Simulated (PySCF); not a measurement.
# C4H5FO: core binding energies at several levels of theory

Aim: compute the core binding energies of C4H5FO (`COC1=C[C@@H]1F`) at several levels, and see how far they spread and what each costs.

The runs use PySCF 2.14.0, with density-fitted response routines of our own; the level of theory stands in each step. All values are computed, except where a source is named. Atoms count from 0, in the outputs and in this text.

**1. The starting structure**

11 atoms, charge 0, multiplicity 1; geometry from: GFN2-xTB. The atoms were then displaced at random by about 0.01 Å, so the start is not that level's minimum.

Bonds of the start (Å): C0–O1 1.39, O1–C2 1.30, C2–C3 1.36, C3–C4 1.48, C4–F5 1.40, C4–C2 1.48, C0–H6 1.09, C0–H7 1.08, C0–H8 1.12, C3–H9 1.03, C4–H10 1.09.

**2. Geometry optimisation at PBE0-D3(BJ)/def2-SVP**

What the job is given:

```
{"job": {"xc": "PBE0", "basis": "def2-SVP", "d3": "d3bj", "grid": 1, "shake": 0.01, "kind": "geom"}, "charge": 0, "multiplicity": 1}
C     -1.747870     0.217380    -0.289380
O     -0.761190    -0.538060    -0.923100
C      0.433650    -0.404260    -0.428890
C      1.762730    -0.703960    -0.411740
C      1.265080     0.249150     0.612310
F      1.116920    -0.177120     1.937700
H     -2.699750    -0.084070    -0.731550
H     -1.766970     0.076030     0.780050
H     -1.620350     1.314060    -0.468380
H      2.541150    -1.281700    -0.760730
H      1.514700     1.306730     0.668040
```

The run is started by

```sh
> OMP_NUM_THREADS=1 python probes_run.py task.json out
```

This one command runs all jobs of the session in turn.

Log:

```text
step   0  E = -329.78463656  max force = 0.094903
step   1  E = -329.79072271  max force = 0.015044
step   2  E = -329.79221826  max force = 0.006318
step   3  E = -329.79240155  max force = 0.004062
step   4  E = -329.79245817  max force = 0.001754
step   5  E = -329.79248254  max force = 0.001647
step   6  E = -329.79249267  max force = 0.001164
step   7  E = -329.79250345  max force = 0.000357
optimisation converged
```

Wall time 53 s (1 thread of Arm Neoverse N1, shared host); peak memory 0.45 GiB.

The steps of the relaxation:

```
step  energy from step 0 (eV)  largest force component (eV/Å)
   0                   0.0000                          4.8801
   1                  -0.1656                          0.7736
   2                  -0.2063                          0.3249
   3                  -0.2113                          0.2089
   4                  -0.2128                          0.0902
   5                  -0.2135                          0.0847
   6                  -0.2138                          0.0599
   7                  -0.2141                          0.0184
```

Distances of close pairs at the start and the end, largest changes first:

```
 bond  before (Å)  after (Å)  change (Å)
C3–H9       1.030      1.086      +0.056
C2–C3       1.363      1.310      -0.053
C2–C4       1.484      1.455      -0.029
C0–O1       1.395      1.419      +0.024
C0–H7       1.079      1.101      +0.022
C0–H8       1.118      1.101      -0.017
C4–F5       1.400      1.384      -0.016
O1–C2       1.300      1.314      +0.014
```

The end geometry stands in the next job.

```
                         at the end point                value
  point group (found at 0.08 Å tolerance)                   C1
rotational constants (GHz, main isotopes)  6.700, 2.723, 2.091
                        dipole moment (D)                 2.08
```

**3. Core-electron binding energies: SCAN, X2C**

What the job is given:

```
{"job": {"kind": "xps"}, "charge": 0, "multiplicity": 1}
C     -1.760089     0.376489    -0.155794
O     -0.848352    -0.443008    -0.869736
C      0.394486    -0.400377    -0.445536
C      1.628441    -0.827539    -0.547635
C      1.324991     0.126520     0.541804
F      1.242198    -0.327560     1.846180
H     -2.763649     0.115075    -0.511932
H     -1.689436     0.187886     0.926764
H     -1.570364     1.443334    -0.353545
H      2.390375    -1.441821    -1.018571
H      1.692843     1.164477     0.571120
```

Method: delta-SCF UKS SCAN, pcX-2 on the ionised atom, pcseg-1 elsewhere, spin-free X2C.

Log:

```text
ground state, core basis on atom 0 (C), 140 functions
  cycle   1  E = -330.34273159  |g| = 5.91e-01
  cycle   2  E = -330.26349357  |g| = 9.10e-01
  cycle   3  E = -330.40258555  |g| = 1.42e-01
  cycle   4  E = -330.40634809  |g| = 4.97e-02
  cycle   5  E = -330.40675172  |g| = 2.99e-02
  cycle   6  E = -330.40697778  |g| = 4.82e-03
  cycle   7  E = -330.40698248  |g| = 1.27e-03
  cycle   8  E = -330.40698237  |g| = 6.00e-04
  cycle   9  E = -330.40698376  |g| = 1.38e-04
  E(ground) = -330.41393815 Eh
hole in C 1s of atom 0
  cycle   1  E = -319.09440131  |g| = 1.50e+00
  cycle   2  E = -316.59579893  |g| = 2.46e+00
  cycle   3  E = -319.06327530  |g| = 1.12e+00
  cycle   4  E = -319.54942975  |g| = 4.86e-01
  cycle   5  E = -319.62686091  |g| = 2.00e-01
  cycle   6  E = -319.63943900  |g| = 9.55e-02
  cycle   7  E = -319.64325188  |g| = 2.62e-02
  cycle   8  E = -319.64358182  |g| = 7.53e-03
  cycle   9  E = -319.64361523  |g| = 3.29e-03
  cycle  10  E = -319.64362243  |g| = 2.33e-03
  cycle  11  E = -319.64362531  |g| = 8.33e-04
  cycle  12  E = -319.64362662  |g| = 4.51e-04
  E(ion) = -319.64929976 Eh   <S^2> = 0.7740   hole on atom = 1.000   binding energy = 292.921 eV
ground state, core basis on atom 1 (O), 140 functions
  cycle   1  E = -330.43613701  |g| = 9.64e-02
  cycle   2  E = -330.43528901  |g| = 7.21e-02
  cycle   3  E = -330.43512415  |g| = 7.61e-02
  cycle   4  E = -330.43634838  |g| = 9.86e-03
  cycle   5  E = -330.43637112  |g| = 1.67e-03
  cycle   6  E = -330.43637265  |g| = 4.09e-04
  E(ground) = -330.44169569 Eh
hole in O 1s of atom 1
  cycle   1  E = -309.77235333  |g| = 2.23e+00
  cycle   2  E = -308.29749494  |g| = 2.70e+00
  cycle   3  E = -310.14202393  |g| = 9.41e-01
  cycle   4  E = -310.41944097  |g| = 6.08e-01
  cycle   5  E = -310.59335342  |g| = 1.18e-01
  cycle   6  E = -310.59748717  |g| = 5.76e-02
  cycle   7  E = -310.59887622  |g| = 1.68e-02
  cycle   8  E = -310.59896528  |g| = 7.87e-03
  cycle   9  E = -310.59899614  |g| = 2.37e-03
  cycle  10  E = -310.59900350  |g| = 1.64e-03
  cycle  11  E = -310.59901333  |g| = 1.31e-03
  cycle  12  E = -310.59902817  |g| = 8.93e-04
  cycle  13  E = -310.59903552  |g| = 4.89e-04
  E(ion) = -310.60499268 Eh   <S^2> = 0.7672   hole on atom = 1.000   binding energy = 539.784 eV
ground state, core basis on atom 2 (C), 140 functions
  cycle   1  E = -330.41155991  |g| = 9.00e-02
  cycle   2  E = -330.40854235  |g| = 1.43e-01
  cycle   3  E = -330.41225477  |g| = 2.91e-02
  cycle   4  E = -330.41234010  |g| = 2.12e-02
  cycle   5  E = -330.41245125  |g| = 9.74e-04
  cycle   6  E = -330.41245149  |g| = 4.44e-04
  E(ground) = -330.42046285 Eh
hole in C 1s of atom 2
  cycle   1  E = -319.09032808  |g| = 1.52e+00
  cycle   2  E = -317.76795906  |g| = 2.26e+00
  cycle   3  E = -319.47232612  |g| = 6.45e-01
  cycle   4  E = -319.52514914  |g| = 5.36e-01
  cycle   5  E = -319.64765544  |g| = 1.63e-01
  cycle   6  E = -319.65628241  |g| = 6.36e-02
  cycle   7  E = -319.65783673  |g| = 2.21e-02
  cycle   8  E = -319.65815731  |g| = 9.25e-03
  cycle   9  E = -319.65830998  |g| = 6.57e-03
  cycle  10  E = -319.65840992  |g| = 4.22e-03
  cycle  11  E = -319.65845229  |g| = 1.93e-03
  cycle  12  E = -319.65845661  |g| = 5.54e-04
  cycle  13  E = -319.65845735  |g| = 3.25e-04
  E(ion) = -319.66554580 Eh   <S^2> = 0.8266   hole on atom = 1.000   binding energy = 292.656 eV
ground state, core basis on atom 3 (C), 140 functions
  cycle   1  E = -330.40951221  |g| = 5.99e-02
  cycle   2  E = -330.40912437  |g| = 4.47e-02
  cycle   3  E = -330.40909082  |g| = 4.62e-02
  cycle   4  E = -330.40962428  |g| = 8.10e-03
  cycle   5  E = -330.40963479  |g| = 1.07e-03
  cycle   6  E = -330.40963614  |g| = 1.95e-04
  E(ground) = -330.41780062 Eh
hole in C 1s of atom 3
  cycle   1  E = -319.15196295  |g| = 1.51e+00
  cycle   2  E = -317.89464965  |g| = 2.16e+00
  cycle   3  E = -319.52583509  |g| = 7.06e-01
  cycle   4  E = -319.66228676  |g| = 4.23e-01
  cycle   5  E = -319.72288082  |g| = 1.27e-01
  cycle   6  E = -319.72873525  |g| = 4.16e-02
  cycle   7  E = -319.72934378  |g| = 1.44e-02
  cycle   8  E = -319.72941821  |g| = 6.82e-03
  cycle   9  E = -319.72944612  |g| = 2.36e-03
  cycle  10  E = -319.72945059  |g| = 1.82e-03
  cycle  11  E = -319.72945333  |g| = 4.87e-04
  E(ion) = -319.73705266 Eh   <S^2> = 0.7822   hole on atom = 1.000   binding energy = 290.638 eV
ground state, core basis on atom 4 (C), 140 functions
  cycle   1  E = -330.41282994  |g| = 5.85e-02
  cycle   2  E = -330.41267579  |g| = 3.13e-02
  cycle   3  E = -330.41246390  |g| = 4.32e-02
  cycle   4  E = -330.41289418  |g| = 6.06e-03
  cycle   5  E = -330.41290111  |g| = 1.14e-03
  cycle   6  E = -330.41290393  |g| = 1.92e-04
  E(ground) = -330.41953911 Eh
hole in C 1s of atom 4
  cycle   1  E = -319.07959759  |g| = 1.51e+00
  cycle   2  E = -316.76991384  |g| = 2.68e+00
  cycle   3  E = -319.36327023  |g| = 8.13e-01
  cycle   4  E = -319.54882671  |g| = 4.98e-01
  cycle   5  E = -319.63030110  |g| = 1.25e-01
  cycle   6  E = -319.63478816  |g| = 6.12e-02
  cycle   7  E = -319.63654245  |g| = 2.47e-02
  cycle   8  E = -319.63679691  |g| = 8.99e-03
  cycle   9  E = -319.63682574  |g| = 4.57e-03
  cycle  10  E = -319.63683688  |g| = 1.61e-03
  cycle  11  E = -319.63683976  |g| = 5.84e-04
  cycle  12  E = -319.63683969  |g| = 2.64e-04
  E(ion) = -319.64413525 Eh   <S^2> = 0.7739   hole on atom = 1.000   binding energy = 293.214 eV
ground state, core basis on atom 5 (F), 140 functions
  cycle   1  E = -330.45126978  |g| = 1.17e-01
  cycle   2  E = -330.45086663  |g| = 6.17e-02
  cycle   3  E = -330.45075398  |g| = 6.86e-02
  cycle   4  E = -330.45144834  |g| = 3.46e-03
  cycle   5  E = -330.45145068  |g| = 1.10e-03
  cycle   6  E = -330.45145083  |g| = 3.45e-04
  E(ground) = -330.46122352 Eh
hole in F 1s of atom 5
  cycle   1  E = -304.12583721  |g| = 2.58e+00
  cycle   2  E = -303.62303852  |g| = 2.36e+00
  cycle   3  E = -304.77024716  |g| = 7.26e-01
  cycle   4  E = -304.91899351  |g| = 4.79e-01
  cycle   5  E = -305.02173542  |g| = 8.94e-02
  cycle   6  E = -305.02252915  |g| = 7.31e-02
  cycle   7  E = -305.02476874  |g| = 1.38e-02
  cycle   8  E = -305.02484831  |g| = 6.55e-03
  cycle   9  E = -305.02486917  |g| = 1.67e-03
  cycle  10  E = -305.02486973  |g| = 3.88e-04
  E(ion) = -305.04083024 Eh   <S^2> = 0.7578   hole on atom = 1.000   binding energy = 691.724 eV
```

It took 62 s on 1 thread of Arm Neoverse N1, shared host; peak memory 0.47 GiB.

The holes in one table. −ε is the ground-state orbital energy:

```
     hole  stands for                                    environment  ΔSCF (eV)  −ε (eV)   ⟨S²⟩
C1s on C0          C0                      methyl carbon bonded to O     292.92    275.5  0.774
O1s on O1          O1                                   ether oxygen     539.78    518.3  0.767
C1s on C2          C2                   alkene carbon bearing oxygen     292.66    275.7  0.827
C1s on C3          C3  β carbon of an enol-ether or enamine type C=C     290.64    274.0  0.782
C1s on C4          C4   three-membered-ring carbon bearing a halogen     293.21    276.0  0.774
F1s on F5          F5                      fluorine on an sp3 carbon     691.72    666.0  0.758
```

**4. Core-electron binding energies: B3LYP, X2C**

Settings changed since step 3:

```diff
@@ -1,2 +1,2 @@
-{"job": {"kind": "xps"}, "charge": 0, "multiplicity": 1}
+{"job": {"kind": "xps", "xc": "B3LYP"}, "charge": 0, "multiplicity": 1}
 C     -1.760089     0.376489    -0.155794
```

With the program's defaults for keys left out, this is: delta-SCF UKS B3LYP, pcX-2 on the ionised atom, pcseg-1 elsewhere, spin-free X2C.

Log:

```text
ground state, core basis on atom 0 (C), 140 functions
  cycle   1  E = -330.47775589  |g| = 6.01e-01
  cycle   2  E = -330.40403639  |g| = 9.06e-01
  cycle   3  E = -330.54074987  |g| = 1.00e-01
  cycle   4  E = -330.54245374  |g| = 4.60e-02
  cycle   5  E = -330.54288275  |g| = 1.85e-02
  cycle   6  E = -330.54296487  |g| = 3.34e-03
  cycle   7  E = -330.54296867  |g| = 5.30e-04
  cycle   8  E = -330.54296822  |g| = 2.19e-04
  E(ground) = -330.54260534 Eh
hole in C 1s of atom 0
  cycle   1  E = -319.23214760  |g| = 1.50e+00
  cycle   2  E = -317.29822783  |g| = 2.34e+00
  cycle   3  E = -319.45124169  |g| = 8.42e-01
  cycle   4  E = -319.69923611  |g| = 4.40e-01
  cycle   5  E = -319.76682220  |g| = 1.38e-01
  cycle   6  E = -319.77355467  |g| = 6.22e-02
  cycle   7  E = -319.77534357  |g| = 1.41e-02
  cycle   8  E = -319.77542711  |g| = 3.70e-03
  cycle   9  E = -319.77543650  |g| = 1.31e-03
  cycle  10  E = -319.77543782  |g| = 8.00e-04
  cycle  11  E = -319.77543846  |g| = 2.65e-04
  E(ion) = -319.77506306 Eh   <S^2> = 0.7618   hole on atom = 1.000   binding energy = 293.000 eV
ground state, core basis on atom 1 (O), 140 functions
  cycle   1  E = -330.57083958  |g| = 6.82e-02
  cycle   2  E = -330.57050390  |g| = 5.05e-02
  cycle   3  E = -330.57064325  |g| = 4.13e-02
  cycle   4  E = -330.57096917  |g| = 4.98e-03
  cycle   5  E = -330.57097593  |g| = 6.44e-04
  cycle   6  E = -330.57097533  |g| = 1.70e-04
  E(ground) = -330.57048017 Eh
hole in O 1s of atom 1
  cycle   1  E = -309.92094182  |g| = 2.24e+00
  cycle   2  E = -308.89340532  |g| = 2.54e+00
  cycle   3  E = -310.47790483  |g| = 7.41e-01
  cycle   4  E = -310.61418738  |g| = 5.16e-01
  cycle   5  E = -310.74011252  |g| = 7.27e-02
  cycle   6  E = -310.74177349  |g| = 2.84e-02
  cycle   7  E = -310.74212784  |g| = 5.62e-03
  cycle   8  E = -310.74213959  |g| = 2.47e-03
  cycle   9  E = -310.74214243  |g| = 6.78e-04
  cycle  10  E = -310.74214279  |g| = 3.08e-04
  E(ion) = -310.74167633 Eh   <S^2> = 0.7574   hole on atom = 1.000   binding energy = 539.569 eV
ground state, core basis on atom 2 (C), 140 functions
  cycle   1  E = -330.54742264  |g| = 6.84e-02
  cycle   2  E = -330.54650003  |g| = 9.03e-02
  cycle   3  E = -330.54793120  |g| = 1.43e-02
  cycle   4  E = -330.54795008  |g| = 9.19e-03
  cycle   5  E = -330.54796962  |g| = 9.20e-04
  cycle   6  E = -330.54797019  |g| = 1.42e-04
  E(ground) = -330.54769675 Eh
hole in C 1s of atom 2
  cycle   1  E = -319.22923430  |g| = 1.53e+00
  cycle   2  E = -318.22490900  |g| = 2.10e+00
  cycle   3  E = -319.67734434  |g| = 5.07e-01
  cycle   4  E = -319.72508509  |g| = 3.73e-01
  cycle   5  E = -319.78345522  |g| = 1.08e-01
  cycle   6  E = -319.78754308  |g| = 2.78e-02
  cycle   7  E = -319.78783365  |g| = 9.08e-03
  cycle   8  E = -319.78788575  |g| = 3.53e-03
  cycle   9  E = -319.78791133  |g| = 2.05e-03
  cycle  10  E = -319.78792469  |g| = 1.42e-03
  cycle  11  E = -319.78793038  |g| = 3.98e-04
  E(ion) = -319.78768116 Eh   <S^2> = 0.7754   hole on atom = 1.000   binding energy = 292.795 eV
ground state, core basis on atom 3 (C), 140 functions
  cycle   1  E = -330.54496790  |g| = 4.61e-02
  cycle   2  E = -330.54472718  |g| = 3.84e-02
  cycle   3  E = -330.54491948  |g| = 2.55e-02
  cycle   4  E = -330.54507264  |g| = 5.30e-03
  cycle   5  E = -330.54507823  |g| = 4.80e-04
  E(ground) = -330.54499189 Eh
hole in C 1s of atom 3
  cycle   1  E = -319.28945023  |g| = 1.52e+00
  cycle   2  E = -318.34051870  |g| = 2.03e+00
  cycle   3  E = -319.73577548  |g| = 5.55e-01
  cycle   4  E = -319.81131714  |g| = 3.56e-01
  cycle   5  E = -319.85568054  |g| = 8.45e-02
  cycle   6  E = -319.85833845  |g| = 2.11e-02
  cycle   7  E = -319.85851843  |g| = 6.07e-03
  cycle   8  E = -319.85853519  |g| = 2.81e-03
  cycle   9  E = -319.85854145  |g| = 1.01e-03
  cycle  10  E = -319.85854294  |g| = 7.27e-04
  cycle  11  E = -319.85854297  |g| = 2.09e-04
  E(ion) = -319.85843416 Eh   <S^2> = 0.7668   hole on atom = 1.000   binding energy = 290.796 eV
ground state, core basis on atom 4 (C), 140 functions
  cycle   1  E = -330.54714738  |g| = 4.77e-02
  cycle   2  E = -330.54701754  |g| = 3.69e-02
  cycle   3  E = -330.54721340  |g| = 1.84e-02
  cycle   4  E = -330.54727334  |g| = 3.89e-03
  cycle   5  E = -330.54727745  |g| = 6.43e-04
  cycle   6  E = -330.54727695  |g| = 2.26e-04
  E(ground) = -330.54718978 Eh
hole in C 1s of atom 4
  cycle   1  E = -319.21675394  |g| = 1.51e+00
  cycle   2  E = -317.87434753  |g| = 2.30e+00
  cycle   3  E = -319.65794718  |g| = 5.15e-01
  cycle   4  E = -319.71921572  |g| = 3.64e-01
  cycle   5  E = -319.76523366  |g| = 8.25e-02
  cycle   6  E = -319.76752634  |g| = 3.06e-02
  cycle   7  E = -319.76795441  |g| = 1.11e-02
  cycle   8  E = -319.76800610  |g| = 2.56e-03
  cycle   9  E = -319.76801089  |g| = 1.19e-03
  cycle  10  E = -319.76801114  |g| = 7.62e-04
  cycle  11  E = -319.76801192  |g| = 1.81e-04
  E(ion) = -319.76792232 Eh   <S^2> = 0.7619   hole on atom = 1.000   binding energy = 293.319 eV
ground state, core basis on atom 5 (F), 140 functions
  cycle   1  E = -330.59322086  |g| = 8.42e-02
  cycle   2  E = -330.59291969  |g| = 5.81e-02
  cycle   3  E = -330.59318681  |g| = 4.02e-02
  cycle   4  E = -330.59341717  |g| = 3.03e-03
  cycle   5  E = -330.59342025  |g| = 9.87e-04
  cycle   6  E = -330.59341923  |g| = 2.35e-04
  E(ground) = -330.59325319 Eh
hole in F 1s of atom 5
  cycle   1  E = -304.27849099  |g| = 2.60e+00
  cycle   2  E = -303.99711309  |g| = 2.28e+00
  cycle   3  E = -305.04242842  |g| = 5.67e-01
  cycle   4  E = -305.11238297  |g| = 3.94e-01
  cycle   5  E = -305.18325751  |g| = 4.72e-02
  cycle   6  E = -305.18354301  |g| = 3.77e-02
  cycle   7  E = -305.18409986  |g| = 5.92e-03
  cycle   8  E = -305.18411462  |g| = 2.24e-03
  cycle   9  E = -305.18411687  |g| = 6.72e-04
  cycle  10  E = -305.18411680  |g| = 1.42e-04
  E(ion) = -305.18412206 Eh   <S^2> = 0.7554   hole on atom = 1.000   binding energy = 691.418 eV
```

Run time: 72 s. Hardware: 1 thread of Arm Neoverse N1, shared host; peak memory 0.54 GiB.

Binding energies by hole, beside the orbital energy of the ground state; the difference holds orbital relaxation and, for a density functional, its self-interaction error:

```
     hole  stands for                                    environment  ΔSCF (eV)  −ε (eV)   ⟨S²⟩
C1s on C0          C0                      methyl carbon bonded to O     293.00    278.9  0.762
O1s on O1          O1                                   ether oxygen     539.57    522.5  0.757
C1s on C2          C2                   alkene carbon bearing oxygen     292.79    279.1  0.775
C1s on C3          C3  β carbon of an enol-ether or enamine type C=C     290.80    277.4  0.767
C1s on C4          C4   three-membered-ring carbon bearing a halogen     293.32    279.4  0.762
F1s on F5          F5                      fluorine on an sp3 carbon     691.42    671.4  0.755
```

(Continued in part 2 of 4.)
